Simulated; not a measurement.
Molecule: C2H3N, net charge 0, triplet state. 
Geometry from a B3LYP-D3(BJ)/def2-TZVP optimisation:
```
C
H 1 1.0922
H 1 1.0922 2 109.57
H 1 1.1026 2 108.57 3 118.41
C 1 1.4755 2 110.86 4 118.92
N 5 1.2819 1 123.35 2 -119.04
```
Charge 0, spin multiplicity 3.

Parts of the frozen-core correlation energy in 6-31G* (hartree). Frozen orbitals: 3; correlated occupied orbitals by spin: 9 and 7; virtual: 39 and 41.

```
term                            value
-------------------------  ----------
reference (HF)             -131.79428
MP2 opposite-spin            -0.26540
MP2 same-spin                     ___
CCSD correlation                  ___
(T)                          -0.01418
T1 diagnostic                     ___
largest doubles amplitude       0.128
<S^2> of the reference          2.036
```

**Question.** Fill in the missing entries.

**Answer.** 
- MP2 same-spin, value: -0.08701
- CCSD correlation, value: -0.39413
- T1 diagnostic, value: 0.029
